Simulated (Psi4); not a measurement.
# [S3]2− ([S3]2-) at HF/6-31G(d) (Cholesky decomposition, spherical functions, cholesky tolerance 1e-05, sweep point 7)

What is the vertical singlet–triplet gap of [S3]2− ([S3]2-) at HF/6-31G* (Cholesky decomposition, spherical functions, cholesky tolerance 1e-05, sweep point 7)? 

The calculation is run with Psi4 1.11.

2 further runs of the same task are left out: 2 set aside as unsound or not needed.

## (1) The molecule

[S3]2− has 3 atoms, charge -2, and is taken as a singlet. The shape is that of a GFN2-xTB optimisation.

Bond lengths: S1–S2 2.028 Å, S2–S3 2.028 Å. Angles: S1–S2–S3 112.4°.

## (2) A single-point energy at HF/6-31G(d) (Cholesky decomposition, spherical functions, cholesky tolerance 1e-05, sweep point 7)

Input file s3.in:

```
memory 1600 MB

molecule {
  -2 1
  S      1.34848967    -0.30063653     2.95581512
  S     -0.76626505     1.19109438     0.12846358
  S     -0.58222462    -0.89043895    -3.08427870
  units bohr
  symmetry c1
}

set {
  basis              6-31G*
  puream             true
  scf_type           cd
  cholesky_tolerance 1e-05
}

energy("scf")
print_variables()
```

On the command line:

```sh
$ psi4 -i s3.in -o s3.out -n 1
```

s3.out, cut to the lines that bear on the results:

```text
[...]
  Running in c1 symmetry.
[...]
  Nuclear repulsion =  173.783652772933920
[...]
  Multiplicity = 1
[...]
  Nalpha       = 25
  Nbeta        = 25
[...]
    Number of basis functions: 54
[...]
   @RHF iter   1: -1192.32649067402463   -3.50642e-01   5.85308e-03 DIIS/ADIIS
[...]
   @RHF iter   8: -1192.41363695450309   -1.73966e-07   8.59977e-07 DIIS
[...]
    Orbital Energies [Eh]
    ---------------------
    Doubly Occupied:
       1A    -91.560936     2A    -91.500716     3A    -91.500699
       4A     -8.575439     5A     -8.514544     6A     -8.514529
       7A     -6.258151     8A     -6.256027     9A     -6.253896
      10A     -6.198015    11A     -6.198012    12A     -6.194104
      13A     -6.194100    14A     -6.193734    15A     -6.193730
      16A     -0.645116    17A     -0.492010    18A     -0.340275
      19A     -0.091580    20A     -0.075942    21A     -0.070914
      22A      0.044590    23A      0.061791    24A      0.066712
      25A      0.125940
[...]
  @RHF Final Energy: -1192.41363695450309
   => Energetics <=
    Nuclear Repulsion Energy =            173.7836527729339196
    One-Electron Energy =               -2017.3476641183701759
    Two-Electron Energy =                 651.1503743909332798
    Total Energy =                      -1192.4136369545030902
[...]
 Multipole Moments:
 ------------------------------------------------------------------------------------
     Multipole            Electronic (a.u.)      Nuclear  (a.u.)        Total (a.u.)
 ------------------------------------------------------------------------------------
 L = 1.  Multiply by 2.5417464519 to convert [e a0] to [Debye]
 Dipole X            :         -0.6928722           -0.0000000           -0.6928722
 Dipole Y            :         -0.0658757           -0.0000000           -0.0658757
 Dipole Z            :         -0.0000000            0.0000000           -0.0000000
 Magnitude           :                                                    0.6959968
[...]
```

Wall time 2 s (1 thread of AMD EPYC 9R14 (Zen 4), shared host); peak memory 0.2 GiB.

## (3) The triplet at the same level

Input file calc.inp:

```
memory 1.6 GB

molecule geom {
  -2 3
  S      1.34848967    -0.30063653     2.95581512
  S     -0.76626505     1.19109438     0.12846358
  S     -0.58222462    -0.89043895    -3.08427870
  units bohr
  symmetry c1
}

set globals {
  reference uhf
  puream true
  scf_type cd
  cholesky_tolerance 1e-05
  maxiter 150
}

energy('hf/6-31G*')
print_variables()
```

On the command line:

```sh
$ psi4 -n 1 calc.inp calc.out
```

calc.out, cut to the lines that bear on the results:

```text
[...]
  Running in c1 symmetry.
[...]
  Nuclear repulsion =  173.783652772933920
[...]
  Multiplicity = 3
[...]
  Nalpha       = 26
  Nbeta        = 24
[...]
    Number of basis functions: 54
[...]
   @UHF iter   1: -1192.20675200595156   -2.30904e-01   6.22673e-03 DIIS/ADIIS
[...]
   @UHF iter  11: -1192.30772570313093   -5.40761e-08   7.48717e-07 DIIS
[...]
   @S^2 Observed:                2.036300441E+00
[...]
    Orbital Energies [Eh]
    ---------------------
    Alpha Occupied:
       1A    -91.593521     2A    -91.500727     3A    -91.500646
       4A     -8.610123     5A     -8.515506     6A     -8.515433
       7A     -6.295777     8A     -6.287672     9A     -6.284865
      10A     -6.201167    11A     -6.201102    12A     -6.198269
      13A     -6.198203    14A     -6.192623    15A     -6.192541
      16A     -0.689804    17A     -0.517579    18A     -0.387419
      19A     -0.129418    20A     -0.120104    21A     -0.119686
      22A      0.020734    23A      0.050508    24A      0.052710
      25A      0.079312    26A      0.227215
    Alpha Virtual:
[...]
  @UHF Final Energy: -1192.30772570313093
   => Energetics <=
    Nuclear Repulsion Energy =            173.7836527729339196
    One-Electron Energy =               -2016.9185988148383331
    Two-Electron Energy =                 650.8272203387735999
    Total Energy =                      -1192.3077257031309273
  UHF NO Occupations:
  HONO-2 :   24  A 1.9905806
  HONO-1 :   25  A 1.0000000
[...]
 Multipole Moments:
 ------------------------------------------------------------------------------------
     Multipole            Electronic (a.u.)      Nuclear  (a.u.)        Total (a.u.)
 ------------------------------------------------------------------------------------
 L = 1.  Multiply by 2.5417464519 to convert [e a0] to [Debye]
 Dipole X            :         -0.9794881           -0.0000000           -0.9794881
 Dipole Y            :         -0.0919966           -0.0000000           -0.0919966
 Dipole Z            :          0.0000000            0.0000000            0.0000000
 Magnitude           :                                                    0.9837990
[...]
```

It took 2.1 s on 1 thread of AMD EPYC 9R14 (Zen 4), shared host; peak memory 0.2 GiB.

## (4) Summary of results

At HF/6-31G* (Cholesky decomposition, spherical functions, cholesky tolerance 1e-05, sweep point 7):

```
                                                      quantity           value
                                         singlet: total energy  -1192.41364 Eh
                                          singlet: HOMO energy         3.43 eV
                                          singlet: LUMO energy        13.67 eV
singlet: HOMO–LUMO gap (to an unbound level, set by the basis)        10.25 eV
                                         triplet: total energy  -1192.30773 Eh
                   triplet: HOMO energy (highest over α and β)         6.18 eV
                    triplet: LUMO energy (lowest over α and β)        10.84 eV
                                                 triplet: ⟨S²⟩           2.036
              vertical energy of the triplet above the singlet        2.882 eV
```

What this shows: At this shape the triplet lies 2.88 eV (66 kcal/mol) above the singlet. Its highest level lies above zero, so the electron may be held by the basis, which then sets this gap. The HOMO (singlet) lies at positive energy, 3.43 eV: the electron is unbound at this level or held by a compact basis; values depend on the basis. The HOMO (triplet) lies at positive energy, 6.18 eV: the electron is unbound at this level or held by a compact basis; values depend on the basis.
